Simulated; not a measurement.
A barrier at the coupled-cluster level

Start structure (SiNH6O, doublet), relaxed at PBE0-D4/def2-TZVP:

H1  (0.484, -0.401, 0.511)
O2  (1.090, 0.120, -0.046)
Si3  (0.440, 1.066, -1.209)
N4  (-0.678, -1.409, 1.589)
H5  (-0.472, 2.108, -0.652)
H6  (1.564, 1.737, -1.907)
H7  (-0.349, 0.283, -2.205)
H8  (-1.021, -2.357, 1.415)
H9  (-1.057, -1.148, 2.504)
(Å)

The step: SiH₄O ([OH][SiH3]) + NH₂ → SiH₃O ([O][SiH3]) + NH₃; bonds formed: H1–N4; bonds broken: H1–O2. Basis: def2-TZVPP and def2-QZVPP; cores frozen in the correlated methods; orbitals are unrestricted. Extrapolation: Hartree–Fock as exp(−7.88 √X), correlation as X^−2.97. Energies below are by CCSD(T) at an estimated basis limit (MP2 extrapolated from triple and quadruple zeta, plus CCSD(T) − MP2 in triple zeta).

Q: What are the electronic barrier and the energy of the step, from the start structure to the end structure? (Judge from chemistry; the value comes from the calculation.)

A: By the calculation: Barrier 0.806 eV; step energy 0.699 eV (uphill); reverse barrier, their difference, 0.106 eV. Barrier and step energy count from the start structure, the reverse barrier from the end structure.

The saddle point: One imaginary mode of 1021i cm⁻¹.
| pair | start (Å) | saddle (Å) | end (Å) |
| --- | --- | --- | --- |
| H1–N4 | 1.88 | 1.13 | 1.01 |
| H1–O2 | 0.97 | 1.28 | 1.88 |

Zero-point energy (harmonic, PBE0-D4): ZPE is 1.647 eV at the start and 1.588 eV at the saddle, so the barrier goes from 0.806 to 0.747 eV.

The T1 diagnostic stays at or below 0.036. ⟨S²⟩ of the unrestricted Hartree–Fock references: 0.76 to 0.79 (a pure state has 0.75).

Radical steps of this kind take place in plasma deposition and etching.

Labels in which every atom is bracketed show which atoms are joined, not bond orders.

For scale, one of the runs: CCSD(T)/def2-TZVPP, 188 basis functions, launched by `dft run in.yaml --threads 4 --pin off --events-out ev --progress --plain --max-ram 9574MiB`. Time: 3.9 min of wall clock on 4 CPU threads of an AMD EPYC; the host was shared. Peak host memory: 5.1 GiB.
